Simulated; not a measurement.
Job for the program: U-CCSD(T)/cc-pV(T+d)Z on SO2 (SMILES O=S=O), 2S+1 = 1, a spin state set in the input, which need not be the lowest. Files ending in .json are basis or fitting sets from the Basis Set Exchange.

Input:
```yaml
crystal:
  periodic: [false, false, false]
  atoms:
    - {symbol: O, position_ang: [-1.23050770, -0.39238009, 0.00000000]}
    - {symbol: S, position_ang: [-0.00788686, 0.36567011, 0.00000000]}
    - {symbol: O, position_ang: [1.24628141, -0.33896014, 0.00000000]}
basis:
  gaussian:
    orbitals: cc-pV_T+d_Z.json
correlation: {method: ccsd_t, electrons: outside_noble_gas}
scf: {omitted_lower_state_checks: [cluster_reference]}
magnetization: {spin_polarized: true, initial_magnetization: 0}
```

What total energy does the run end on?

-547.9866 hartree (reference determinant -547.3015, T1 diagnostic 0.025).

How many basis functions does it have, and what does it roughly cost on one machine?

99 functions; around 9 core-seconds (rough).
